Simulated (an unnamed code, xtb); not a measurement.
One start relaxed at several levels (xtb for GFN2-xTB, else the unnamed code in def2-TZVP; correlated levels with the program's default frozen cores; the unnamed code runs unrestricted): HO2 (intended: SMILES [O]O), all coordinates scaled by 0.88.

```xyz
3

O     -0.3435    -0.0113     0.2014
O      0.1089     0.6203    -0.6421
H      0.2346    -0.6090     0.4407
```
Charge 0, spin multiplicity 2.

Bonds are judged by distance (1.2 times the sum of covalent radii, 1.32 for bridging hydrogen, 1.5 where pieces are held stiffly; atoms across a flat four-ring of two O, N, S or halogen bridges, and doubly bridged s-block atoms, are not joined).

The multiplicity alone is fixed; the levels may sit in different spatial states.

```csv
level,first stationary point,lowering from it (kcal/mol),final structure,point group,O–O bonds (Å),O–H bonds (Å),lowest mode (cm⁻¹),"rough cost (core-s, shared machine)"
GFN2-xTB,minimum,0.0,same bonds,Cs,1.302,0.984,1281,-
HF,minimum,0.0,same bonds,Cs,1.300,0.949,1261,3
MP2,minimum,0.0,same bonds,Cs,1.310,0.977,1233,9
CCSD(T),minimum,0.0,same bonds,Cs,(withheld),0.977,(withheld),200
```

### Question
Estimate the withheld CCSD(T) entries.

### Answer

- CCSD(T), O–O bonds (Å): 1.334
- CCSD(T), lowest mode (cm⁻¹): 1134

GFN2-xTB: This xTB method has no spin polarisation; the multiplicity only sets the occupations.
HF: At the end point <S²> = 0.76.
MP2, CCSD(T): At the end point <S²> of the reference = 0.76.
